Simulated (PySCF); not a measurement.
Donors bound to B(CH3)3. Gas-phase values, no solvent. One relaxed conformer stands for each flexible species; it need not be the lowest. Strings in code marks are SMILES. All members: neutral, multiplicity 1. Level: B3LYP-D3(BJ)/def2-TZVP // B3LYP-D3(BJ)/def2-SVP (PySCF). B3LYP has the VWN-RPA correlation part, as in Gaussian. Delta-SCF ions had no search for a lower state.  The removal energy is E(N − 1 electrons) − E(N electrons) at the parent's geometry; ε(HOMO) is measured against the vacuum level.

```tsv
species	−ε(HOMO) (eV)	vertical ionisation energy (Delta-SCF) (eV)
[B(CH3)3(N(CH3)3)]	7.13	9.17
[B(CH3)3(S(CH3)2)]	7.17	9.13
[B(CH3)3(CH3OH)]	7.44	9.59
[B(CH3)3(CO)]	8.11	10.24
`O`	8.61	12.69
`C#N`	10.11	withheld
```

Q: Fit vertical ionisation energy (Delta-SCF) = a + b·x to the 5 complete rows by least squares, with x = −ε(HOMO) in eV. Give a, b and the rms residual, and predict the withheld value.

A: Means of the 5 rows: x̄ = 7.692, ȳ = 10.164 eV. Σ(x − x̄)² = 1.6693 and Σ(x − x̄)(y − ȳ) = 3.5937, so b = 2.153 and a = ȳ − b·x̄ = -6.397 eV. The rms residual is 0.455 eV. At x = 10.11 the line gives 15.37 eV, outside the range of the fitted rows. The run for `C#N` gave 13.66 eV, so the line is off by 1.71 eV, more than twice the rms residual.

Codes: PySCF.
